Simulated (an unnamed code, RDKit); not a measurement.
System: C4H6, net charge 0, singlet state. SMILES: C=C1CC1

Atoms: C1, C2, C3, C4, H5, H6, H7, H8, H9, H10. Bonds: C1-C2, C1-C3, C1-C4, C2-C3, C2-H5, C2-H6, C3-H7, C3-H8, C4-H9, C4-H10.

Optimised bond lengths (Å) and angles (degrees) at several levels: MMFF94 with RDKit; UFF with RDKit; B3LYP-D3(BJ)/def2-TZVP with the unnamed code.

```
coordinate  MMFF94    UFF  B3LYP-D3(BJ)/def2-TZVP
----------  ------  -----  ----------------------
C1-C2        1.407  1.529                       ?
C1-C4        1.313  1.329                       ?
C2-C3        1.568  1.428                       ?
C2-H5        1.081  1.110                       ?
C2-C1-C3      67.7   55.7                       ?
C2-C1-C4     146.2  152.2                       ?
C1-C2-C3      56.2   62.2                       ?
C1-C2-H5     117.2  112.2                       ?
C3-C2-H5     118.1  116.3                       ?
```

Problem. Fill in the missing entries.

Solution. 
- C1-C2, B3LYP-D3(BJ)/def2-TZVP: 1.462
- C1-C4, B3LYP-D3(BJ)/def2-TZVP: 1.315
- C2-C3, B3LYP-D3(BJ)/def2-TZVP: 1.537
- C2-H5, B3LYP-D3(BJ)/def2-TZVP: 1.084
- C2-C1-C3, B3LYP-D3(BJ)/def2-TZVP: 63.4
- C2-C1-C4, B3LYP-D3(BJ)/def2-TZVP: 148.3
- C1-C2-C3, B3LYP-D3(BJ)/def2-TZVP: 58.3
- C1-C2-H5, B3LYP-D3(BJ)/def2-TZVP: 118.8
- C3-C2-H5, B3LYP-D3(BJ)/def2-TZVP: 117.7
